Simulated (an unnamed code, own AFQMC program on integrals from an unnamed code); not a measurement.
# HBr + F, doublet: a scan with AFQMC

```yaml
atoms:
  - { symbol: Br, position_ang: [0.0000, 0.0000, -1.4779] }
  - { symbol: H, position_ang: [0.0000, 0.0000, -0.0573] }
  - { symbol: F, position_ang: [0.0000, 0.0000, 1.5351] }
```

A hydrogen atom is moved from one rigid fragment to the other; the Br1–H2 distance tells how far. The two fragments are held close together, so this isn't a minimum-energy path and the start is a compressed complex. Energies in mEh count from this geometry (1.421 Å) at the same level; the start stands on UHF, each point on the determinant named.

Basis cc-pVTZ. Only valence electrons are correlated. Integrals, coupled cluster, full CI and functionals: unnamed code; the random walks run on the same integrals in our own AFQMC program. ph-AFQMC/CISD is guided by a CISD state made of CCSD amplitudes; releasing the constraint for a short imaginary time cuts its bias at the price of noise, slowly where states lie close. ± is one standard error of the sampling. No spin–orbit coupling.

Cautions, each for one point or more: an unrestricted solution with more broken spin lies lower; inner d shell frozen; no relativity below Rb; no spin-orbit coupling; the ph-AFQMC/CISD walk drifts between its halves; the search met a lower determinant of the same kind, perhaps of another symmetry; unrestricted determinant slightly spin contaminated.

```tsv
r(Br1–H2) / Å	det.	T1	weight	⟨S²⟩	CCSD(T)	ph-AFQMC/CISD	CCSDT(Q)	B3LYP	PBE
1.618	UHF	0.033	0.85	0.83	2.0	1.8 ± 0.3	1.3	-6.0	–
1.717	UHF	0.015	0.88	0.76	-10.4	-10.7 ± 0.3	-10.7	-14.6	-19.1
1.816	UHF†	0.011	0.88	0.76	-33.2	-33.3 ± 0.3	-33.2	-30.5	-29.7
1.915	UHF†	0.009	0.89	0.76	-55.0	-54.9 ± 0.3	-54.9	-48.9	-42.3
2.113	UHF†	0.007	0.89	0.76	-77.9	-78.0 ± 0.3	-77.6	-67.3	-53.2
```

Weight is that of the determinant in the CISD state; at the start T1 is 0.016 and the weight 0.88, and ⟨S²⟩ is 0.76. A dagger marks points whose determinant fills other symmetries than the start's, so the wave-function levels may follow another state there, or a degenerate partner. Symmetry can't show for every point that it stays on the start's state. A dash marks a missing value, a released energy that hasn't settled or a functional that sits on another state. Largest departures from CCSDT(Q), at the points where its series has closed: CCSD(T) 0.7 mEh at 1.618 (on UHF), ph-AFQMC/CISD 0.5 mEh at 1.618 (on UHF) (within the noise). The functionals aren't scored here. In total energy ph-AFQMC/CISD lies 23 ± 6 meV above CCSDT(Q) at the start, so its agreement along the curve rests in part on cancellation.

Some points may be missing: those where a free walk finds a much lower state, and past Zn most of those on another determinant than at the start.

A walk keeps the symmetry of its determinant, which the program's search chose and which needn't be the lowest solution, so a lower state of the same spin and another symmetry isn't excluded.

Run times (inputs of 3 atoms) on AMD EPYC 7R13 (Zen 3), for example: CCSD(T)/cc-pVTZ in the unnamed code (6 runs), 4.1 to 9.5 s each on one NVIDIA H100 GPU, with one thread; PBE/cc-pVTZ in the unnamed code (6 runs), 5.5 to 9 s each on one thread; B3LYP/cc-pVTZ in the unnamed code (6 runs), 3.5 to 14 s each on one thread; CCSDT(Q)/cc-pVTZ in the unnamed code (5 runs), 25 to 40 s each on one NVIDIA H100 GPU, with one thread. Each time covers all that its run computed. The hosts and some GPUs were shared with other jobs. The unnamed code was a development build.
